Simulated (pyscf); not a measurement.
H₃C–ZnH + methyl (CH₃•) → ethane (H₃C–CH₃) + ZnH•, a substitution at C (doublet surface; C–Zn broken, C–C formed). Single points on ωB97X-D3(BJ)/def2-SVP structures (PySCF, gas phase). Energies in kJ/mol from the separated reactants.

Small-basis levels: PySCF, no dispersion term, spherical d functions. Open shells are spin-unrestricted. 

Problem. In single points B3LYP/6-31G*+LANL2DZ puts the saddle at 82.3 kJ/mol and the reaction energy at -143.0 kJ/mol. Should these be trusted to within a few kcal/mol? Compare with ωB97M-D3(BJ)/def2-TZVP.

Solution. ωB97M-D3(BJ)/def2-TZVP gives ΔE‡ = 123.2 kJ/mol and ΔE = -93.5 kJ/mol. B3LYP/6-31G*+LANL2DZ lies 40.9 kJ/mol under it in the barrier and 49.5 kJ/mol under it in the reaction energy, so on this step it does not hold to within 12.6 kJ/mol. ωB97M-D3(BJ)/def2-TZVP has limits of its own. The same reactants have a lower saddle, for methyl exchange at Zn, which gives H₃C–ZnH + CH₃• back (barrier +7.0 kJ/mol at ωB97M-D3(BJ)/def2-TZVP, against +123.2 kJ/mol here). This is the saddle that the search found; another between the same sides may lie lower. The angle at the attacked C is 180°. In the def2 sets elements up to Kr have no core potential.
